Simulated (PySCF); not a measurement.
Molecule: `N#CS`, CHNS.

Geometry:
```json
{"atom": "N1", "x (Å)": "1.794", "y (Å)": "-0.136", "z (Å)": "-0.427"}
{"atom": "C2", "x (Å)": "0.650", "y (Å)": "0.069", "z (Å)": "-0.424"}
{"atom": "S3", "x (Å)": "-0.999", "y (Å)": "0.440", "z (Å)": "-0.495"}
{"atom": "H4", "x (Å)": "-1.362", "y (Å)": "-0.463", "z (Å)": "0.444"}
```

Spin–spin couplings on one PBE0-D3(BJ)/def2-SVP geometry, PySCF 2.14.0 with density-fitted response routines, gas phase, non-relativistic, equivalent pairs averaged; isotopes ¹³C, ³³S, ¹⁵N, ¹H; functional B3LYP.

How do the couplings (Hz) change with the basis set? Times are CPU seconds on 1 thread of an Arm Neoverse V1, shared host. Far from the basis limit: pcJ-0, 6-31G*, def2-TZVP, cc-pVTZ.

Results:


```
    basis set  functions  ¹J(C2,S3)  ¹J(N1,C2)  ²J(C2,H4)  ²J(N1,S3)  core-s
        pcJ-0         46      -62.7       12.4       -4.7        2.8     1.5
       6-31G*         48      -18.6      -14.0       -7.4        4.4     1.7
        pcJ-1         95      -30.7      -11.0       -6.7        5.7     2.7
    def2-TZVP        105      -28.9       -6.9       -5.8        5.6     3.6
      cc-pVTZ        108      -26.8      -44.0       -5.0        5.3     3.8
aug-cc-pVTZ-J        180      -33.5       -9.4       -6.7        5.7     7.2
        pcJ-2        180      -33.2       -9.8       -6.5        5.7     7.1
```

The Fermi-contact term samples the wavefunction at the nucleus, which is why sets with added tight s functions (names with J) are made for couplings.
